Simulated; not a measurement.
# CH4OS2: rigid torsion scan in Python

A script is to give a rigid torsion scan; the system is CH4OS2. SMILES: OC(S)S.

Computed with an electronic-structure code through its Python package. Level of theory: PBE0+D4/cc-pVDZ.

## 1. Starting point

Bond lengths: O1–C2 1.355 Å, C2–S3 1.791 Å, C2–S4 1.736 Å, O1–H5 1.001 Å, C2–H6 1.102 Å, S3–H7 1.370 Å, S4–H8 1.314 Å. Angles: O1–C2–S3 107.9°, O1–C2–S4 112.6°, O1–C2–H6 107.4°, S3–C2–S4 109.4°, S3–C2–H6 110.5°, S4–C2–H6 109.0°, C2–O1–H5 106.9°, C2–S3–H7 96.3°, C2–S4–H8 98.5°.

The script holds or builds the structure itself.

## 2. The script

Input file torsion_ch4os2.py:

```python
'''Rigid torsion scan of CH4OS2.'''

import dft as az
from ase import Atoms


def main() -> None:
    atoms = Atoms(['O', 'C', 'S', 'S', 'H', 'H', 'H', 'H'], positions=[
        [-0.3818, 1.4441, -0.7661],
        [0.0479, 0.4343, 0.0294],
        [1.0506, -0.665, -0.9677],
        [-1.2599, -0.4617, 0.7366],
        [-0.9459, 1.0303, -1.4825],
        [0.651, 0.884, 0.8351],
        [1.4852, -1.4515, 0.0661],
        [-0.5548, -1.2717, 1.4934],
    ])

    # relax first, so that the scan starts from a minimum
    first = (
        az.Crystal.molecule_from_ase(atoms).calculation()
        .basis(gaussian='cc-pVDZ')
        .functional('PBE0', dispersion='d4')
        .relax(force_tolerance=0.02, max_steps=80)
    )
    atoms.positions = first.run(threads=1).report['positions_ang']

    start = atoms.get_dihedral(0, 1, 2, 6)
    energies = {}
    for turn in range(0, 360, 40):
        turned = atoms.copy()
        turned.set_dihedral(0, 1, 2, 6, start + turn, indices=[2, 6])
        setup = (
            az.Crystal.molecule_from_ase(turned).calculation()
            .basis(gaussian='cc-pVDZ')
            .functional('PBE0', dispersion='d4')
        )
        energies[round((start + turn) % 360)] = setup.run(threads=1).report['free_energy_ev']
    floor = min(energies.values())
    print('dihedral O0-C1-S2-H6 (deg)   E - E(min) (kJ/mol)')
    for angle, e in sorted(energies.items()):
        print(f'{angle:8d} {96.485332 * (e - floor):14.3f}  ' + '#' * int(30 * (e - floor) / max(max(energies.values()) - floor, 1e-9)))


if __name__ == '__main__':
    main()
```

## 3. The run

Started as:

```console
python torsion_ch4os2.py
```

Log:

```text
dihedral O0-C1-S2-H6 (deg)   E - E(min) (kJ/mol)
      33          0.000
      73          4.892  ########
     113         16.635  ############################
     153          9.059  ###############
     193          0.062
     233          8.230  ##############
     273         14.884  #########################
     313         17.465  ##############################
     353         13.368  ######################
```

It took 2.8 min on 1 thread of AMD EPYC 7R43 (Zen 3), shared host; peak memory 0.25 GiB.

Lines on the test bed's own set-up are left out of the output.

## 4. How the relaxation of run 0 went

Step by step:

| step | energy from step 1 (eV) | largest force component (eV/Å) |
| --- | --- | --- |
| 1 | 0.0000 | 3.2467 |
| 2 | -0.2892 | 0.9887 |
| 3 | -0.3400 | 0.3266 |
| 4 | -0.3466 | 0.1567 |
| 5 | -0.3484 | 0.0962 |
| 6 | -0.3512 | 0.1524 |
| 7 | -0.3477 | 0.6225 |
| 8 | -0.3546 | 0.0408 |
| 9 | -0.3561 | 0.3869 |
| 10 | -0.3722 | 0.1679 |
| 11 | -0.3954 | 0.3321 |
| 12 | -0.4285 | 0.3166 |
| 13 | -0.4539 | 0.1666 |
| 14 | -0.3838 | 1.3577 |
| 15 | -0.4639 | 0.1053 |
| 16 | -0.4647 | 0.1089 |
| 17 | -0.4656 | 0.0502 |
| 18 | -0.4657 | 0.0172 |

Step 1 is the start. Steps 7, 14 were tried and not accepted.

Before: Bond lengths: O1–C2 1.355 Å, C2–S3 1.791 Å, C2–S4 1.736 Å, O1–H5 1.001 Å, C2–H6 1.102 Å, S3–H7 1.370 Å, S4–H8 1.314 Å. Angles: O1–C2–S3 107.9°, O1–C2–S4 112.6°, O1–C2–H6 107.4°, S3–C2–S4 109.4°, S3–C2–H6 110.5°, S4–C2–H6 109.0°, C2–O1–H5 106.9°, C2–S3–H7 96.3°, C2–S4–H8 98.5°.

After: Bond lengths: O1–C2 1.381 Å, C2–S3 1.846 Å, C2–S4 1.837 Å, O1–H5 0.968 Å, C2–H6 1.099 Å, S3–H7 1.354 Å, S4–H8 1.356 Å. Angles: O1–C2–S3 108.1°, O1–C2–S4 115.2°, O1–C2–H6 106.5°, S3–C2–S4 112.7°, S3–C2–H6 109.4°, S4–C2–H6 104.6°, C2–O1–H5 107.7°, C2–S3–H7 96.8°, C2–S4–H8 95.4°.

Run 0 is this relaxation; the runs after it count from 1.

## 5. What each run gave

The 9 runs, in the order started:

| run | turn (°) | energy from run 6 (eV) | SCF cycles | CPU time (s) |
| --- | --- | --- | --- | --- |
| 1 | 0 | 0.0006 | 17 | 5.3 |
| 2 | 40 | 0.0853 | 17 | 4.6 |
| 3 | 80 | 0.1543 | 16 | 4.2 |
| 4 | 120 | 0.1810 | 17 | 5.3 |
| 5 | 160 | 0.1386 | 17 | 5.3 |
| 6 | 200 | 0.0000 | 17 | 5.3 |
| 7 | 240 | 0.0507 | 17 | 5.3 |
| 8 | 280 | 0.1724 | 17 | 3.9 |
| 9 | 320 | 0.0939 | 17 | 4.3 |

## 6. Results

| quantity | value |
| --- | --- |
| runs compared | 9 |
| range of energy | 0.181 eV |
| lowest point, turn (°) | 200 |

The lowest point lies at a turn of 200°, the highest 0.181 eV (17.5 kJ/mol) above it at 120°. The grid can miss the true lowest and highest points, and the rest of the molecule is held rigid. Run 0: After 15 moves the largest shift is 1.146 Å, of atom 8 (H). So large a move can change the bonding: the results belong to the relaxed structure. The scan is rigid and the energies are electronic, in a modest basis. With rigid groups the curve can differ much from the relaxed path, the start wasn't checked as a minimum of this torsion, and equivalent turns needn't return to the same energy.
